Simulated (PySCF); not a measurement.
Gas-phase reaction: Al(CH₃)₂OH + CH₃COOH → AlO + 2 CH₃CHO (ethanal) + 3 H

Computed with PySCF and rigid-rotor harmonic-oscillator thermochemistry at 1 bar. † marks an energy on the PBE0/def2-TZVP geometry and frequencies; other levels use their own. Open shells (unrestricted): AlO (multiplicity 2), H (multiplicity 2); the rest are closed-shell singlets. Al(CH₃)₂OH: computed as isolated molecules; such fragments, hydroxides, amides, oligomers or adducts are transient or little studied in the gas.

r2SCAN/def2-TZVP† gives ΔH°(298 K) = 1185 kJ.

Q: What do ωB97M-V/def2-TZVP†, PBE0/def2-QZVP†, PBE/def2-SVP give?

A: ωB97M-V/def2-TZVP†: 1205 kJ; PBE0/def2-QZVP†: 1185 kJ; PBE/def2-SVP: 1135 kJ. For scale, ΔH°(298 K) is 1185 kJ at this level, 1205 kJ at ωB97M-V/def2-TZVP†, and runs from 1099 to 1283 kJ over the 13 levels computed.
